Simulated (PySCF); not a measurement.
# CHO2 (SMILES [O]C=O) at 4 levels

We compute a comparison of 4 runs (UHF/cc-pV(D+d)Z, UHF/cc-pVDZ, UHF/cc-pV(T+d)Z, UHF/cc-pVTZ) of CHO2. Input form: a Python script.

The results are computed with PySCF 2.14.0.

**1. The system as given**

CHO2 has 4 atoms, charge 0, and is taken as a doublet. SMILES: `[O]C=O`. The coordinates come from a PBE0-D4/def2-TZVP relaxation.

Bond lengths: O1–C2 1.215 Å, C2–O3 1.215 Å, C2–H4 1.171 Å. Angles: O1–C2–O3 145.7°, O1–C2–H4 107.1°, O3–C2–H4 107.1°.

**2. The response to a field at UHF/cc-pV(D+d)Z (run 1)**

The input, run.py:

```python
import numpy
from pyscf import gto
from pyscf.prop.polarizability import uhf

mol = gto.M(
    atom='O -1.139100 0.040200 0.481900; C -0.004500 -0.097700 0.071000; O 1.014500 -0.755200 0.138000; H 0.184800 0.752600 -0.711300',
    basis='cc-pv(d+d)z',
    charge=0,
    max_memory=1860,
    spin=1,
    verbose=3,
)

mf = mol.UHF()
mf.conv_tol = 1e-10
mf.kernel()
if not mf.converged:
    mf = mf.newton().run(mf.mo_coeff, mf.mo_occ)

e_tot = mf.e_tot
print('E = %.10f Eh' % e_tot)
pol = uhf.Polarizability(mf)
alpha = pol.polarizability()
print('isotropic polarizability %.4f bohr^3' % (numpy.trace(alpha) / 3))
alpha_w = pol.polarizability_with_freq(freq=0.0774)
beta = pol.hyper_polarizability()
```

Command:

```bash
$ OMP_NUM_THREADS=1 python run.py
```

What it wrote:

```text
converged SCF energy = -188.099044406691  <S^2> = 0.78312594  2S+1 = 2.0328561
E = -188.0990444067 Eh
isotropic polarizability 10.9000 bohr^3
```

It took 1.5 s on 1 thread of INTEL XEON PLATINUM 8581C at 2.30GHz (Emerald Rapids), shared host; peak memory 0.13 GiB.

**3. The polarisability at UHF/cc-pVDZ (run 2)**

The input, mol.xyz:

```xyz
4
CHO2
O     -1.139100     0.040200     0.481900
C     -0.004500    -0.097700     0.071000
O      1.014500    -0.755200     0.138000
H      0.184800     0.752600    -0.711300
```

The input, input.py:

```python
import numpy
from pyscf import gto
from pyscf.prop.polarizability import uhf

system = gto.M(
    atom='mol.xyz',
    spin=1,
    max_memory=1860,
    verbose=4,
    basis='cc-pvdz',
    charge=0,
)

calc0 = system.UHF()
calc0.conv_tol = 1e-10
calc0.kernel()
if not calc0.converged:
    calc0 = calc0.newton().run(calc0.mo_coeff, calc0.mo_occ)

e_tot = calc0.e_tot
print('E(%s) = %.9f' % ('HF', e_tot))
pol = uhf.Polarizability(calc0)
alpha = pol.polarizability()
print('isotropic polarizability %.4f bohr^3' % (numpy.trace(alpha) / 3))
alpha_w = pol.polarizability_with_freq(freq=0.0774)
beta = pol.hyper_polarizability()
```

Command:

```bash
$ OMP_NUM_THREADS=1 python input.py
```

What it wrote:

```text
PySCF version 2.14.0

[INPUT] num. atoms = 4
[INPUT] num. electrons = 23
[INPUT] charge = 0
[INPUT] spin (= nelec alpha-beta = 2S) = 1
[INPUT] symmetry False subgroup None
[INPUT] Mole.unit = angstrom
[INPUT] Symbol           X                Y                Z      unit          X                Y                Z       unit  Magmom
[INPUT]  1 O     -1.139100000000   0.040200000000   0.481900000000 AA   -2.152587028492   0.075966990208   0.910659019428 Bohr   0.0
[INPUT]  2 C     -0.004500000000  -0.097700000000   0.071000000000 AA   -0.008503767561  -0.184626242370   0.134170554844 Bohr   0.0
[INPUT]  3 O      1.014500000000  -0.755200000000   0.138000000000 AA    1.917127153371  -1.427121169272   0.260782205190 Bohr   0.0
[INPUT]  4 H      0.184800000000   0.752600000000  -0.711300000000 AA    0.349221387820   1.422207881348  -1.344162192403 Bohr   0.0

nuclear repulsion = 63.5390372779591
number of shells = 18
number of NR pGTOs = 85
number of NR cGTOs = 47
basis = cc-pvdz
ecp = {}

[... 89 lines left out ...]
converged SCF energy = -188.099044406691  <S^2> = 0.78312594  2S+1 = 2.0328561
[... 3 lines left out ...]
isotropic polarizability 10.9000 bohr^3
```

Wall time 1.4 s (1 thread of INTEL XEON PLATINUM 8581C at 2.30GHz (Emerald Rapids), shared host); peak memory 0.12 GiB.

Run 3 isn't shown in full; the table further down has it.

**4. The polarisability at UHF/cc-pVTZ (run 4)**

The input, calc.py:

```python
# [O]C=O
import numpy
from pyscf import gto, scf
from pyscf.prop.polarizability import uhf

mol = gto.M(
    atom='O -1.139100 0.040200 0.481900; C -0.004500 -0.097700 0.071000; O 1.014500 -0.755200 0.138000; H 0.184800 0.752600 -0.711300',
    basis='cc-pvtz',
    charge=0,
    verbose=3,
    spin=1,
    max_memory=1860,
)

hf = scf.UHF(mol)
hf.conv_tol = 1e-10
hf.kernel()
if not hf.converged:
    hf = hf.newton().run(hf.mo_coeff, hf.mo_occ)

e_tot = hf.e_tot
print(f'total energy: {e_tot:.8f} hartree')
pol = uhf.Polarizability(hf)
alpha = pol.polarizability()
print('isotropic polarizability %.4f bohr^3' % (numpy.trace(alpha) / 3))
alpha_w = pol.polarizability_with_freq(freq=0.0774)
beta = pol.hyper_polarizability()
```

Command:

```bash
$ OMP_NUM_THREADS=1 python calc.py
```

What it wrote:

```text
converged SCF energy = -188.156221222556  <S^2> = 0.78681366  2S+1 = 2.0364809
total energy: -188.15622122 hartree
isotropic polarizability 12.9116 bohr^3
```

Run time: 17 s. Hardware: 1 thread of INTEL XEON PLATINUM 8581C at 2.30GHz (Emerald Rapids), shared host; peak memory 0.23 GiB.

**5. The series**

```tsv
run	level	energy (Eh)	dipole moment (D)	HOMO energy (eV)	LUMO energy (eV)	wall time
1	UHF/cc-pV(D+d)Z	-188.099044	1.85	-11.19	-1.12	1.5 s
2	UHF/cc-pVDZ	-188.099044	1.85	-11.19	-1.12	1.4 s
3	UHF/cc-pV(T+d)Z	-188.156221	1.83	-11.36	-1.32	17 s
4	UHF/cc-pVTZ	-188.156221	1.83	-11.36	-1.32	17 s
```

**6. Summary of results**

| quantity | value |
| --- | --- |
| run 4: total energy | -188.15622 Eh |
| run 4: dipole moment | 1.83 D |
| run 4: HOMO energy (highest over α and β) | -11.36 eV |
| run 4: LUMO energy (lowest over α and β) | -1.32 eV |
| run 4: ⟨S²⟩ | 0.787 |
| run 4: mean static polarisability | 12.9 bohr³ |
| run 4: mean polarisability at ω = 0.0774 Eh | 15.2 bohr³ |

What this shows: The dipole moment (its size) runs from 1.83 D (UHF/cc-pV(T+d)Z) to 1.85 D (UHF/cc-pV(D+d)Z). All runs together took 36 s, the longest 17 s.
